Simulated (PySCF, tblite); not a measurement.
# C₈H₆F₃+: Lewis adducts, part 2 of 4

tblite 0.8.0 and PySCF 2.14.0. Atoms count from 0. Earlier steps stand in the parts before.

## Step 13: Vibrational analysis with GFN2-xTB

Job settings and geometry (Å):

```
{"job": {"kind": "ir", "xc": "GFN2-xTB", "basis": "xTB"}, "charge": 0, "multiplicity": 1}
C      2.566710    -1.182071     0.172960
C      1.356562    -0.315979     0.014833
C      1.479921     1.032054    -0.302477
C      0.362651     1.831349    -0.468068
C     -0.905084     1.297502    -0.321638
C     -1.034759    -0.047930    -0.004250
C     -2.407802    -0.642761     0.119104
F     -2.914107    -0.996662    -1.081405
F     -3.297795     0.207193     0.657690
F     -2.438544    -1.751572     0.874498
C      0.083536    -0.851969     0.159959
H      3.409741    -0.606313     0.546814
H      2.368396    -2.005868     0.853686
H      2.464902     1.459925    -0.419973
H      0.478019     2.876067    -0.712814
H     -1.783459     1.911904    -0.444439
H     -0.039094    -1.895996     0.407129
H      2.847639    -1.602581    -0.792838
```

What it wrote:

```text
mode    cm-1     km/mol
  1      -5.2      0.63
  2      10.9      0.06
  3     114.8      0.49
  4     153.3      1.27
  5     198.5      0.86
  6     291.5      3.01
  7     299.5      2.24
  8     333.6      4.74
  9     393.5      4.30
 10     409.2      0.10
 11     458.9     10.61
 12     505.4      0.80
 13     526.6      2.34
 14     582.0      0.66
 15     607.3     27.59
 16     668.7      5.66
 17     708.8      3.58
 18     791.3     28.93
 19     884.7     23.27
 20     886.4      9.36
 21     905.3      1.03
 22     931.8      0.12
 23     988.7      7.30
 24    1011.4     21.87
 25    1025.8    210.35
 26    1031.9    115.09
 27    1064.9    219.57
 28    1091.6    104.49
 29    1137.7      3.44
 30    1190.2      4.84
 31    1201.4     77.41
 32    1273.9      6.68
 33    1284.3    106.39
 34    1328.6      0.96
 35    1402.6     10.03
 36    1438.2     18.50
 37    1472.1     14.68
 38    1478.8      4.48
 39    1480.4      2.69
 40    1589.3      1.34
 41    1604.8     10.29
 42    3004.4     17.18
 43    3044.5     16.96
 44    3047.8     15.36
 45    3083.0     14.24
 46    3094.1      8.94
 47    3095.8     21.95
 48    3106.3     18.83
ZPE 336.387  H(298)-E 365.905  G(298)-E 239.707 kJ/mol  S 423.27 J/(mol K)
```

Which atoms move in the most intense modes:

| cm⁻¹ | km/mol | atoms |
| --- | --- | --- |
| 607 | 27.6 | C3 14 %, F7 13 %, F9 13 %, F8 13 % |
| 791 | 28.9 | H13 22 %, H14 21 %, H15 20 % |
| 1026 | 210.3 | C6 59 %, F7 13 % |
| 1032 | 115.1 | H17 32 %, C0 15 %, C6 14 %, C1 12 % |
| 1065 | 219.6 | C6 69 %, F9 16 % |
| 1092 | 104.5 | C6 32 %, H16 15 %, H14 11 % |
| 1201 | 77.4 | H16 27 %, C6 21 %, H14 18 %, C1 15 % |
| 1284 | 106.4 | C5 25 %, C1 23 %, C6 17 % |

## Step 14: Relaxing the molecule at PBE0-D3(BJ)/def2-SVP

This step treats C₈H₇F₃, `Cc1cccc(C(F)(F)F)c1`.

Settings changed since step 13:

```diff
@@ -1,2 +1,2 @@
-{"job": {"kind": "ir", "xc": "GFN2-xTB", "basis": "xTB"}, "charge": 0, "multiplicity": 1}
+{"job": {"xc": "PBE0", "basis": "def2-SVP", "d3": "d3bj", "grid": 1, "kind": "geom"}, "charge": 0, "multiplicity": 1}
 C      2.566710    -1.182071     0.172960
```

What it wrote:

```text
step   0  E = -607.53427992  max force = 0.016694
step   1  E = -607.53591633  max force = 0.008021
step   2  E = -607.53600322  max force = 0.002442
step   3  E = -607.53604764  max force = 0.000635
step   4  E = -607.53604287  max force = 0.000800
step   5  E = -607.53605030  max force = 0.000423
optimisation converged
```

Wall time 2 min (1 thread of Arm Neoverse V1, shared host); peak memory 1 GiB.

Relaxation path:

| step | energy from step 0 (eV) | largest force component (eV/Å) |
| --- | --- | --- |
| 0 | 0.0000 | 0.8584 |
| 1 | -0.0445 | 0.4125 |
| 2 | -0.0469 | 0.1256 |
| 3 | -0.0481 | 0.0327 |
| 4 | -0.0480 | 0.0411 |
| 5 | -0.0482 | 0.0218 |

Close pairs (by a distance rule), those that changed most:

| bond | before (Å) | after (Å) | change (Å) |
| --- | --- | --- | --- |
| C2–H13 | 1.080 | 1.094 | +0.013 |
| C3–H14 | 1.079 | 1.092 | +0.013 |
| C10–H16 | 1.080 | 1.093 | +0.013 |
| C0–H17 | 1.090 | 1.103 | +0.013 |
| C0–H12 | 1.087 | 1.099 | +0.012 |
| C0–H11 | 1.087 | 1.099 | +0.012 |
| C4–H15 | 1.079 | 1.091 | +0.012 |
| C6–F7 | 1.350 | 1.340 | -0.011 |

The end geometry stands in the next job.

| at the end point | value |
| --- | --- |
| point group (found at 0.08 Å tolerance) | C1 |
| rotational constants (GHz, main isotopes) | 2.085, 0.744, 0.609 |
| dipole moment (D) | 2.90 |

## Step 15: Single point (C₈H₇F₃): wB97X-D3(BJ)/ma-def2-SVP

Geometry: PBE0-D3(BJ)/def2-SVP.

Job settings and geometry (Å):

```
{"job": {"kind": "sp", "xc": "wB97X", "basis": "ma-def2-SVP", "d3": "d3bj", "grid": 2}, "charge": 0, "multiplicity": 1}
C      2.571175    -1.175495     0.218510
C      1.357146    -0.311520     0.040480
C      1.479895     1.046368    -0.279217
C      0.355005     1.844411    -0.469885
C     -0.921465     1.302428    -0.346714
C     -1.055762    -0.048108    -0.028747
C     -2.422135    -0.667145     0.063432
F     -2.781991    -1.235018    -1.095260
F     -3.359588     0.236015     0.365129
F     -2.469234    -1.624805     0.995198
C      0.071879    -0.845411     0.166854
H      3.421320    -0.599999     0.612154
H      2.374554    -2.011693     0.904477
H      2.476742     1.485722    -0.374398
H      0.473817     2.903091    -0.711255
H     -1.808815     1.922358    -0.484510
H     -0.055043    -1.897976     0.431367
H      2.887133    -1.608911    -0.745095
```

What it wrote:

```text
coarse grid: 16288 points
cycle   1  E = -608.1062059600  dE =  2.352e+00  |g| = 9.183e-01  |ddm| = 1.065e+01
cycle   2  E = -608.1316387988  dE = -2.543e-02  |g| = 9.473e-01  |ddm| = 3.650e+00
cycle   3  E = -608.2737338486  dE = -1.421e-01  |g| = 6.739e-02  |ddm| = 2.252e+00
cycle   4  E = -608.2746161137  dE = -8.823e-04  |g| = 3.151e-02  |ddm| = 2.504e-01
cycle   5  E = -608.2748463317  dE = -2.302e-04  |g| = 7.752e-03  |ddm| = 1.092e-01
cycle   6  E = -608.2748619972  dE = -1.567e-05  |g| = 2.029e-03  |ddm| = 2.146e-02
cycle   7  E = -608.2748633270  dE = -1.330e-06  |g| = 4.691e-04  |ddm| = 6.869e-03
final grid: 162080 points
cycle   8  E = -608.3576663008  dE = -2.998e-05  |g| = 4.889e-03  |ddm| = 1.571e-01
cycle   9  E = -608.3576673336  dE = -1.033e-06  |g| = 4.406e-03  |ddm| = 1.988e-02
cycle  10  E = -608.3576702491  dE = -2.916e-06  |g| = 4.325e-04  |ddm| = 8.401e-03
cycle  11  E = -608.3576702852  dE = -3.609e-08  |g| = 1.333e-04  |ddm| = 1.543e-03
cycle  12  E = -608.3576702902  dE = -5.015e-09  |g| = 4.013e-05  |ddm| = 7.787e-04
converged SCF energy = -608.3576702902
```

Wall time 23 s (1 thread of Arm Neoverse V1, shared host); peak memory 1.1 GiB.

## Step 16: Single point (C8H7F3): wB97X-D3(BJ)/ma-def2-SVP in dichloromethane

Geometry: PBE0-D3(BJ)/def2-SVP.

Settings changed since step 15:

```diff
@@ -1,2 +1,2 @@
-{"job": {"kind": "sp", "xc": "wB97X", "basis": "ma-def2-SVP", "d3": "d3bj", "grid": 2}, "charge": 0, "multiplicity": 1}
+{"job": {"kind": "sp", "xc": "wB97X", "basis": "ma-def2-SVP", "d3": "d3bj", "grid": 2, "solvent": "dichloromethane"}, "charge": 0, "multiplicity": 1}
 C      2.571175    -1.175495     0.218510
```

What it wrote:

```text
final grid: 162080 points
cycle   1  E = -608.3626818405  dE = -3.994e-04  |g| = 1.107e-02  |ddm| = 6.879e-01
cycle   2  E = -608.3627213517  dE = -3.951e-05  |g| = 6.506e-03  |ddm| = 1.695e-01
cycle   3  E = -608.3627331312  dE = -1.178e-05  |g| = 2.011e-03  |ddm| = 2.579e-02
cycle   4  E = -608.3627349753  dE = -1.844e-06  |g| = 7.065e-04  |ddm| = 2.468e-02
cycle   5  E = -608.3627351540  dE = -1.787e-07  |g| = 1.595e-04  |ddm| = 3.899e-03
cycle   6  E = -608.3627351649  dE = -1.100e-08  |g| = 6.859e-05  |ddm| = 1.090e-03
cycle   7  E = -608.3627351670  dE = -2.042e-09  |g| = 2.401e-05  |ddm| = 5.455e-04
converged SCF energy = -608.3627351670
```

It took 22 s on 1 thread of Arm Neoverse V1, shared host; peak memory 1.4 GiB.

## Step 17: Single point (C8H6F3+): wB97X-D3(BJ)/ma-def2-SVP in dichloromethane

Geometry: PBE0-D3(BJ)/def2-SVP.

Job settings and geometry (Å):

```
{"job": {"kind": "sp", "xc": "wB97X", "basis": "ma-def2-SVP", "d3": "d3bj", "grid": 2, "solvent": "dichloromethane"}, "charge": 1, "multiplicity": 1}
C      2.482912    -1.088574     0.369808
C      1.376153    -0.314811     0.130266
C      1.522319     1.063533    -0.253561
C      0.403810     1.829484    -0.489472
C     -0.869657     1.251233    -0.356403
C     -1.042190    -0.098958     0.011805
C     -2.443356    -0.678039     0.101312
F     -2.879740    -0.988459    -1.112251
F     -3.271147     0.212055     0.631996
F     -2.445401    -1.774496     0.848631
C      0.060475    -0.879015     0.262102
H      3.494683    -0.680724     0.270942
H      2.389727    -2.139290     0.665224
H      2.524947     1.487993    -0.351083
H      0.495432     2.878933    -0.775460
H     -1.757772     1.865377    -0.535750
H     -0.056196    -1.923445     0.562217
```

What it wrote:

```text
final grid: 156712 points
cycle   1  E = -607.4976617984  dE = -1.583e-03  |g| = 2.307e-02  |ddm| = 1.116e+00
cycle   2  E = -607.4978237432  dE = -1.619e-04  |g| = 1.493e-02  |ddm| = 2.130e-01
cycle   3  E = -607.4978868891  dE = -6.315e-05  |g| = 4.946e-03  |ddm| = 4.155e-02
cycle   4  E = -607.4979007134  dE = -1.382e-05  |g| = 1.393e-03  |ddm| = 3.282e-02
cycle   5  E = -607.4979018741  dE = -1.161e-06  |g| = 5.576e-04  |ddm| = 6.174e-03
cycle   6  E = -607.4979021320  dE = -2.578e-07  |g| = 2.741e-04  |ddm| = 4.645e-03
cycle   7  E = -607.4979021872  dE = -5.528e-08  |g| = 9.213e-05  |ddm| = 2.008e-03
cycle   8  E = -607.4979021932  dE = -5.948e-09  |g| = 3.524e-05  |ddm| = 3.791e-04
converged SCF energy = -607.4979021932
```

Run time: 22 s. Hardware: 1 thread of Arm Neoverse V1, shared host; peak memory 1.4 GiB.

## Step 18: Geometry optimisation with GFN2-xTB

This step treats C9H9F3, `CCc1cccc(C(F)(F)F)c1`.

Job settings and geometry (Å):

```
{"job": {"kind": "relax", "xc": "GFN2-xTB", "basis": "xTB"}, "charge": 0, "multiplicity": 1}
C      2.499200    -1.094700     0.364500
C      1.365400    -0.306200     0.107300
C      1.539800     1.055900    -0.250400
C      0.401300     1.844100    -0.510100
C     -0.872900     1.247400    -0.345100
C     -1.053200    -0.100700     0.003000
C     -2.442900    -0.672200     0.090300
F     -2.868300    -0.979400    -1.107200
F     -3.262100     0.205200     0.630800
F     -2.454800    -1.777200     0.853900
C      0.053600    -0.883000     0.255200
H      3.486200    -0.687400     0.270800
H      2.378600    -2.136900     0.681800
H      2.532400     1.486100    -0.360000
H      0.488000     2.895900    -0.775000
H     -1.764100     1.867300    -0.514700
H     -0.055000    -1.917300     0.565200
C      2.683800    -1.420600    -1.118800
H      3.731100    -1.301200    -1.537100
H      2.444300    -2.452900    -1.467300
H      2.100400    -0.787700    -1.873500
```

What it wrote:

```text
step      E/eV     max force
  0   -1033.71542    5.960
  1   -1034.68017    3.626
  2   -1035.18465    1.714
  3   -1035.41824    1.096
  4   -1035.52038    0.873
  5   -1035.59990    0.562
  6   -1035.62827    0.564
  7   -1035.66251    0.433
  8   -1035.67904    0.239
  9   -1035.68744    0.200
 10   -1035.69304    0.228
 11   -1035.70000    0.220
 12   -1035.70771    0.256
 13   -1035.71594    0.338
 14   -1035.72403    0.309
 15   -1035.73198    0.234
 16   -1035.73882    0.183
 17   -1035.74360    0.149
 18   -1035.74730    0.178
 19   -1035.75151    0.141
 20   -1035.75617    0.158
 21   -1035.76022    0.141
 22   -1035.76347    0.133
 23   -1035.76666    0.148
 24   -1035.77022    0.177
 25   -1035.77434    0.190
 26   -1035.77912    0.183
 27   -1035.78495    0.182
 28   -1035.79220    0.235
 29   -1035.79989    0.216
 30   -1035.80627    0.206
 31   -1035.81169    0.203
 32   -1035.81706    0.179
 33   -1035.82267    0.203
 34   -1035.82781    0.198
 35   -1035.83200    0.205
 36   -1035.83567    0.130
 37   -1035.83904    0.130
 38   -1035.84149    0.107
 39   -1035.84477    0.108
 40   -1035.84691    0.107
 41   -1035.84894    0.109
 42   -1035.85102    0.131
 43   -1035.85318    0.116
 44   -1035.85534    0.124
 45   -1035.85732    0.101
 46   -1035.85922    0.086
 47   -1035.86067    0.083
 48   -1035.86196    0.114
 49   -1035.86309    0.115
 50   -1035.86453    0.094
 51   -1035.86629    0.092
 52   -1035.86825    0.139
 53   -1035.86981    0.117
 54   -1035.87158    0.114
 55   -1035.87336    0.094
 56   -1035.87496    0.088
 57   -1035.87652    0.093
 58   -1035.87810    0.104
 59   -1035.88021    0.113
 60   -1035.88277    0.119
 61   -1035.88445    0.183
 62   -1035.88605    0.057
 63   -1035.88651    0.035
 64   -1035.88680    0.030
 65   -1035.88694    0.025
 66   -1035.88707    0.021
 67   -1035.88714    0.021
 68   -1035.88722    0.015
 69   -1035.88728    0.013
 70   -1035.88732    0.012
 71   -1035.88735    0.011
 72   -1035.88739    0.012
 73   -1035.88744    0.013
 74   -1035.88749    0.013
 75   -1035.88753    0.016
 76   -1035.88757    0.015
 77   -1035.88760    0.012
 78   -1035.88763    0.010
 79   -1035.88765    0.009
```

Step by step: (not every step is listed)

| step | energy from step 0 (eV) | largest force (eV/Å) |
| --- | --- | --- |
| 0 | 0.0000 | 5.9602 |
| 1 | -0.9648 | 3.6260 |
| 2 | -1.4692 | 1.7143 |
| 3 | -1.7028 | 1.0958 |
| 4 | -1.8050 | 0.8730 |
| 5 | -1.8845 | 0.5619 |
| 6 | -1.9128 | 0.5641 |
| 7 | -1.9471 | 0.4329 |
| 8 | -1.9636 | 0.2393 |
| 14 | -2.0086 | 0.3088 |
| 20 | -2.0408 | 0.1583 |
| 26 | -2.0637 | 0.1831 |
| 32 | -2.1016 | 0.1789 |
| 38 | -2.1261 | 0.1074 |
| 44 | -2.1399 | 0.1244 |
| 50 | -2.1491 | 0.0936 |
| 56 | -2.1595 | 0.0881 |
| 62 | -2.1706 | 0.0574 |
| 68 | -2.1718 | 0.0150 |
| 74 | -2.1721 | 0.0130 |
| 75 | -2.1721 | 0.0158 |
| 76 | -2.1722 | 0.0146 |
| 77 | -2.1722 | 0.0115 |
| 78 | -2.1722 | 0.0103 |
| 79 | -2.1722 | 0.0088 |

Close pairs (by a distance rule), those that changed most:

| bond | before (Å) | after (Å) | change (Å) |
| --- | --- | --- | --- |
| C0–C1 | 1.405 | 1.500 | +0.096 |
| C17–H20 | 1.145 | 1.087 | -0.057 |
| C1–C10 | 1.441 | 1.389 | -0.052 |
| C17–H18 | 1.134 | 1.087 | -0.047 |
| C6–F7 | 1.307 | 1.350 | +0.043 |
| C3–C4 | 1.417 | 1.383 | -0.034 |
| C1–C2 | 1.419 | 1.390 | -0.029 |
| C17–H19 | 1.116 | 1.087 | -0.028 |

The end geometry stands in the next job.

## Step 19: Harmonic vibrations with GFN2-xTB

Job settings and geometry (Å):

```
{"job": {"kind": "ir", "xc": "GFN2-xTB", "basis": "xTB"}, "charge": 0, "multiplicity": 1}
C      2.566120    -1.064261     0.067720
C      1.327762    -0.220816    -0.012086
C      1.404210     1.141113    -0.278052
C      0.259018     1.909019    -0.396248
C     -0.988007     1.328647    -0.251121
C     -1.070282    -0.030790     0.018300
C     -2.419142    -0.675866     0.152030
F     -2.924000    -1.049813    -1.042796
F     -3.335342     0.138324     0.700767
F     -2.399419    -1.785882     0.906598
C      0.075511    -0.803778     0.130866
H      3.408313    -0.456126     0.401888
H      2.418263    -1.870440     0.788183
H      2.372933     1.605474    -0.392892
H      0.336012     2.965752    -0.600598
H     -1.887218     1.917956    -0.339414
H     -0.009789    -1.860006     0.338781
C      2.889459    -1.664962    -1.302236
H      3.784980    -2.278427    -1.244043
H      2.066538    -2.284767    -1.649779
H      3.054735    -0.875915    -2.032103
```

What it wrote:

```text
mode    cm-1     km/mol
  1       0.2      0.06
  2      32.6      0.22
  3     105.6      0.17
  4     135.3      0.84
  5     148.1      1.30
  6     205.2      0.16
  7     276.0      0.20
  8     293.0      3.64
  9     316.5      1.63
 10     337.1      4.49
 11     395.9      3.93
 12     423.6      0.92
 13     474.4      7.53
 14     516.3      2.36
 15     527.8      2.21
 16     606.9     27.52
 17     625.8      1.57
 18     673.2      5.90
 19     707.0      4.26
 20     799.3     29.30
 21     824.1      4.03
 22     866.3     32.31
 23     888.4      1.45
 24     906.2      0.48
 25     931.4      0.12
 26     981.1     11.09
 27    1026.6    230.87
 28    1028.8     82.80
 29    1059.7    106.08
 30    1066.8    134.47
 31    1079.7      6.52
 32    1096.4     99.62
 33    1138.9      3.59
 34    1189.7      9.35
 35    1199.1     73.78
 36    1230.8      0.20
 37    1275.3      2.55
 38    1277.3     99.26
 39    1319.4      9.73
 40    1333.7      1.85
 41    1409.3      0.83
 42    1442.1     12.35
 43    1474.2      6.41
 44    1485.2      0.53
 45    1496.2      4.41
 46    1503.4      3.49
 47    1590.4      1.40
 48    1604.0      6.66
 49    2984.9     20.63
 50    2993.1     27.22
 51    3039.5     35.48
 52    3041.4     45.96
 53    3045.1     22.24
 54    3081.9     14.93
 55    3093.7      8.56
 56    3096.8     21.40
 57    3108.2     18.51
ZPE 411.565  H(298)-E 444.064  G(298)-E 308.399 kJ/mol  S 455.02 J/(mol K)
```

The strongest bands and the atoms that carry them (share of the mass-weighted mode):

| cm⁻¹ | km/mol | atoms |
| --- | --- | --- |
| 1027 | 230.9 | C6 55 %, F7 15 % |
| 1029 | 82.8 | C6 20 %, H18 18 %, C17 14 % |
| 1060 | 106.1 | C6 33 %, H12 13 %, H11 13 % |
| 1067 | 134.5 | C6 42 %, F9 14 % |
| 1096 | 99.6 | C6 26 %, H16 16 % |
| 1199 | 73.8 | H16 22 %, H14 22 %, C6 18 %, C1 15 % |
| 1277 | 99.3 | C5 24 %, C6 18 %, C1 16 %, H12 12 % |
| 3041 | 46.0 | H18 72 %, H19 18 % |

## Step 20: Geometry optimisation at PBE0-D3(BJ)/def2-SVP

This step treats C9H9F3, `CCc1cccc(C(F)(F)F)c1`.

Settings changed since step 19:

```diff
@@ -1,2 +1,2 @@
-{"job": {"kind": "ir", "xc": "GFN2-xTB", "basis": "xTB"}, "charge": 0, "multiplicity": 1}
+{"job": {"xc": "PBE0", "basis": "def2-SVP", "d3": "d3bj", "grid": 1, "kind": "geom"}, "charge": 0, "multiplicity": 1}
 C      2.566120    -1.064261     0.067720
```

What it wrote:

```text
step   0  E = -646.77401937  max force = 0.016515
step   1  E = -646.77604686  max force = 0.008195
step   2  E = -646.77616249  max force = 0.002580
step   3  E = -646.77621840  max force = 0.000667
step   4  E = -646.77621202  max force = 0.001015
step   5  E = -646.77622141  max force = 0.000562
step   6  E = -646.77622496  max force = 0.000326
optimisation converged
```

Run time: 3.3 min. Hardware: 1 thread of Arm Neoverse V1, shared host; peak memory 1.1 GiB.

Relaxation path:

| step | energy from step 0 (eV) | largest force component (eV/Å) |
| --- | --- | --- |
| 0 | 0.0000 | 0.8492 |
| 1 | -0.0552 | 0.4214 |
| 2 | -0.0583 | 0.1327 |
| 3 | -0.0598 | 0.0343 |
| 4 | -0.0597 | 0.0522 |
| 5 | -0.0599 | 0.0289 |
| 6 | -0.0600 | 0.0168 |

Distances of close pairs at the start and the end, largest changes first:

| bond | before (Å) | after (Å) | change (Å) |
| --- | --- | --- | --- |
| C17–H19 | 1.087 | 1.101 | +0.014 |
| C17–H18 | 1.087 | 1.101 | +0.014 |
| C17–H20 | 1.087 | 1.101 | +0.013 |
| C2–H13 | 1.080 | 1.094 | +0.013 |
| C3–H14 | 1.079 | 1.092 | +0.013 |
| C10–H16 | 1.080 | 1.093 | +0.013 |
| C4–H15 | 1.079 | 1.091 | +0.012 |
| C0–H12 | 1.091 | 1.102 | +0.011 |

The end geometry stands in the next job.

| at the end point | value |
| --- | --- |
| point group (found at 0.08 Å tolerance) | C1 |
| rotational constants (GHz, main isotopes) | 1.647, 0.572, 0.476 |
| dipole moment (D) | 2.89 |

## Step 21: Single point (C9H9F3): wB97X-D3(BJ)/ma-def2-SVP

Geometry: PBE0-D3(BJ)/def2-SVP.

Job settings and geometry (Å):

```
{"job": {"kind": "sp", "xc": "wB97X", "basis": "ma-def2-SVP", "d3": "d3bj", "grid": 2}, "charge": 0, "multiplicity": 1}
C      2.553368    -1.076924     0.083907
C      1.315699    -0.225184    -0.004316
C      1.400308     1.146855    -0.269971
C      0.253963     1.927080    -0.397342
C     -1.005630     1.348321    -0.265785
C     -1.103406    -0.017538    -0.004288
C     -2.450917    -0.675783     0.098782
F     -2.802136    -1.259367    -1.054699
F     -3.413459     0.198837     0.404184
F     -2.464278    -1.631309     1.033712
C      0.047028    -0.795068     0.128341
H      3.387534    -0.467383     0.467100
H      2.391824    -1.880956     0.820046
H      2.385332     1.611258    -0.371306
H      0.341604     2.997779    -0.595233
H     -1.910169     1.951954    -0.354601
H     -0.047433    -1.861483     0.348848
C      2.939538    -1.685175    -1.262136
H      3.846765    -2.302152    -1.174314
H      2.131789    -2.322182    -1.654293
H      3.132308    -0.900453    -2.009781
```

What it wrote:

```text
coarse grid: 18616 points
cycle   1  E = -647.4100909323  dE =  2.493e+00  |g| = 9.221e-01  |ddm| = 1.145e+01
cycle   2  E = -647.4374900308  dE = -2.740e-02  |g| = 9.488e-01  |ddm| = 3.973e+00
cycle   3  E = -647.5801152403  dE = -1.426e-01  |g| = 6.869e-02  |ddm| = 2.412e+00
cycle   4  E = -647.5810354504  dE = -9.202e-04  |g| = 3.267e-02  |ddm| = 3.010e-01
cycle   5  E = -647.5812807822  dE = -2.453e-04  |g| = 7.892e-03  |ddm| = 1.169e-01
cycle   6  E = -647.5812968937  dE = -1.611e-05  |g| = 2.055e-03  |ddm| = 2.334e-02
cycle   7  E = -647.5812982046  dE = -1.311e-06  |g| = 4.667e-04  |ddm| = 8.272e-03
final grid: 184032 points
cycle   8  E = -647.6690376462  dE = -3.340e-05  |g| = 4.883e-03  |ddm| = 1.488e-01
cycle   9  E = -647.6690387950  dE = -1.149e-06  |g| = 4.355e-03  |ddm| = 1.833e-02
cycle  10  E = -647.6690417024  dE = -2.907e-06  |g| = 4.419e-04  |ddm| = 8.293e-03
cycle  11  E = -647.6690417393  dE = -3.690e-08  |g| = 1.485e-04  |ddm| = 1.708e-03
cycle  12  E = -647.6690417453  dE = -6.054e-09  |g| = 3.945e-05  |ddm| = 7.093e-04
converged SCF energy = -647.6690417453
```

Wall time 33 s (1 thread of Arm Neoverse V1, shared host); peak memory 1.3 GiB.

## Step 22: Single point (CH₃−): wB97X-D3(BJ)/ma-def2-SVP

Geometry: PBE0-D3(BJ)/def2-SVP.

Job settings and geometry (Å):

```
{"job": {"kind": "sp", "xc": "wB97X", "basis": "ma-def2-SVP", "d3": "d3bj", "grid": 2}, "charge": -1, "multiplicity": 1}
C      0.012388     0.009096     0.389627
H      0.983553     0.201593    -0.166310
H     -0.313105    -0.950109    -0.123410
H     -0.662452     0.749003    -0.145526
```

What it wrote:

```text
coarse grid: 2952 points
cycle   1  E = -39.7510871088  dE = -2.103e-01  |g| = 4.245e-01  |ddm| = 1.539e+00
cycle   2  E = -39.7717035450  dE = -2.062e-02  |g| = 4.161e-01  |ddm| = 9.706e-01
cycle   3  E = -39.8219559264  dE = -5.025e-02  |g| = 2.219e-02  |ddm| = 3.710e-01
cycle   4  E = -39.8223107522  dE = -3.548e-04  |g| = 9.835e-03  |ddm| = 6.407e-02
cycle   5  E = -39.8223954692  dE = -8.472e-05  |g| = 2.098e-03  |ddm| = 3.953e-02
cycle   6  E = -39.8224036655  dE = -8.196e-06  |g| = 5.834e-04  |ddm| = 1.421e-02
final grid: 27328 points
cycle   7  E = -39.8270755184  dE = -1.945e-06  |g| = 9.798e-04  |ddm| = 5.602e-03
cycle   8  E = -39.8270758402  dE = -3.217e-07  |g| = 8.945e-04  |ddm| = 3.042e-03
cycle   9  E = -39.8270761074  dE = -2.672e-07  |g| = 1.568e-04  |ddm| = 9.867e-04
cycle  10  E = -39.8270761905  dE = -8.310e-08  |g| = 5.301e-05  |ddm| = 1.791e-03
cycle  11  E = -39.8270762013  dE = -1.079e-08  |g| = 5.470e-06  |ddm| = 8.379e-04
cycle  12  E = -39.8270762013  dE = -4.368e-11  |g| = 7.863e-07  |ddm| = 4.760e-05
converged SCF energy = -39.8270762013
```

Run time: 0.28 s. Hardware: 1 thread of Arm Neoverse V1, shared host.

(Continued in part 3 of 4.)
